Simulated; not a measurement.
Another site gives an ion 1.50 eV lower (`CC[O-]`) at the level frozen-core CCSD(T)/aug-cc-pVTZ // B3LYP-D3(BJ)/def2-TZVPD.

Cartesian coordinates (Å):
```xyz
8

C     -0.8513    -0.0380    -0.1930
C      0.3992     0.2145     0.6325
O      1.5746    -0.0451    -0.2810
H     -1.0437     0.7597    -0.9229
H     -0.8410    -0.9929    -0.7805
H     -1.7240    -0.0760     0.4745
H      0.4562    -0.6164     1.3582
H      2.0300     0.7943    -0.2877
```
Charge -1, spin multiplicity 1.

Level of theory: frozen-core CCSD(T)/aug-cc-pVTZ // B3LYP-D3(BJ)/def2-TZVPD run with an electronic-structure code.

```json
{
  "HF energy": "-153.45453 Ha",
  "MP2 correlation energy": "-0.63314 Ha"
}
```

Problem. Estimate the CCSD correlation energy, the (T) correction, the total energy and the T1 diagnostic.

Solution. 
```
Property                         Value
-----------------------  -------------
CCSD correlation energy    -0.65394 Ha
(T) correction             -0.02806 Ha
CCSD(T) total energy     -154.13652 Ha
T1 diagnostic                    0.019
```
